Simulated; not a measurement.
Size of the dipole moment of organics with oxygen, in D, species as SMILES. Set-up: spin-orbit terms left out; non-relativistic; 6-311+G** with 5d; no dispersion term unless named. First-principles rows: single points at B3LYP-D3(BJ) geometries.

Measured values: NIST CCCBDB, as tabulated in the package chemicals; dipoles are vibrational averages and may belong to another conformer or a mix. 

The rows were drawn at random among computed neutral closed-shell members with both values; the withheld row is one of them. Species whose geometry shows other bonds than their SMILES are left out. No case is left out for the size of its miss. Left out are saddle points of the reference geometry, anions that the best level run finds unbound, excited spin states, species near biochemistry, cases with under five habitual levels, runs that failed or whose electronic state is in doubt, and table entries that another table contradicts. Sets whose x spans too little for a line are not fitted, and dipoles under 0.25 D at any level are left out.

```
case                       B3LYP/6-311+G** (x)  measured (y)
-------------------------  ----------------------------  ------------
CC(C)=O [propan-2-one]                             3.15          2.88
CO (CH4O)                                          1.89          1.70
C=C=O                                              1.54          1.42
OC(=O)C                                            1.73          1.70
O(CC)C                                             1.33          1.23
C=O (CH2O) [formaldehyde]                          2.46          2.33
CCO [ethanol]                                      1.76          1.44
```

Fit y = a + b·x by least squares, and use it to estimate the measured value for O=C1CC1, where B3LYP/6-311+G** gives 3.05 D.

Means: x 1.9800, y 1.8143. Sums about the means: Sxx 2.3344, Sxy 2.1689. Slope b = Sxy/Sxx = 0.9291, intercept a = mean y - b·mean x = -0.025; the rows scatter about the line by 0.084 (root mean square). Prediction for O=C1CC1: 2.81 D. The measured value is 2.67 D, so the fit misses by +0.14 D, against +0.38 D without it. The fit is meant for species like these alone.
